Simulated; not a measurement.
Diatomic CS, closed-shell singlet (the spin of the measured ground state).

D_e counts from the fitted minimum to each atom's lowest state at the same level, without counterpoise. The singlet is restricted.

The values were computed with Gaussian orbitals. Each number belongs to the level named beside it.

The comparison value is 7.469 eV (measured D0 [from 0 K enthalpies of formation in NIST CCCBDB] plus the zero-point energy at CCSD(T)/CBS(aug-cc-pV(Q+d)Z, aug-cc-pV(5+d)Z); spin–orbit terms not removed).

### Question
Order these levels by the size of their error in the bond energy D_e, smallest first: PBE/def2-TZVPP, wB97X-V/def2-TZVPP, r2SCAN/def2-TZVPP, B97M-V/def2-TZVPP, CAM-B3LYP/def2-TZVPP. Give each level's value less the comparison value.

### Answer
B97M-V/def2-TZVPP (0.012 eV), r2SCAN/def2-TZVPP (-0.144 eV), wB97X-V/def2-TZVPP (-0.181 eV), PBE/def2-TZVPP (0.333 eV), CAM-B3LYP/def2-TZVPP (-0.350 eV)
